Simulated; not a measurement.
**How the surface energy of the (211) face of bcc W moves with the method**

No measured value is used here.

```tsv
level (code)	value (J/m²)
LDA	[?]
PBE	3.43
PBEsol	3.77
r²SCAN	3.73
```

Q: Fill in the missing entries.

A: 
- LDA, value (J/m²): 3.85

Density-functional levels without +SOC have no spin–orbit coupling. Computed faces are unreconstructed. Each level is taken at its own relaxed cell. The program's density-functional and Hartree–Fock values are scalar-relativistic unless marked +SOC, with PAW data made under PBE.
